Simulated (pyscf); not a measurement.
H₃C–F (SMILES CF) + Cl• (SMILES [Cl]) → •H₂C–F (SMILES [CH2]F) + HCl (SMILES Cl) (hydrogen abstraction; doublet surface; C–H broken, Cl–H formed). PySCF, gas phase, ωB97X-D3(BJ)/def2-SVP geometries. Correlated levels are frozen-core, on RHF or UHF. ΔMP2 is the change of the MP2 total energy from the triple- to the quadruple-zeta basis. Energies in kcal/mol from the separated reactants.

| level | barrier | reaction energy |
|---|---|---|
| ωB97X-D3(BJ)/def2-TZVP | 2.7 | +1.8 |
| PBE/def2-TZVP | -6.9 | -1.9 |
| M06-2X/def2-TZVP | 3.8 | +2.3 |
| ωB97M-D3(BJ)/def2-TZVP | 3.5 | +1.4 |
| HF/def2-TZVP | 21.5 | +7.3 |
| CCSD(T)/def2-TZVPP | 6.8 | +2.7 |
| CCSD(T)/def2-TZVPP + ΔMP2(QZVPP) | 5.8 | +2.0 |

Of the functionals in the table, M06-2X is closest to CCSD(T)/def2-TZVPP + ΔMP2(QZVPP) in the barrier (2.1 kcal/mol apart) and PBE least close (12.7 kcal/mol); that level has limits of its own. At PBE this geometry lies under the reactants; that is no barrier but a single point on another level's saddle. At PBE it lies under the separated products too, so these single points show no barrier either way; whether PBE has a saddle of its own was not searched. This is the saddle that the search found; another between the same sides may lie lower. The angle at the transferred H is 176°. The CCSD(T) − MP2 part came from the unnamed code, without density fitting, on the same reference. Left out: zero-point and thermal energies, and the spin-orbit lowering of Cl.
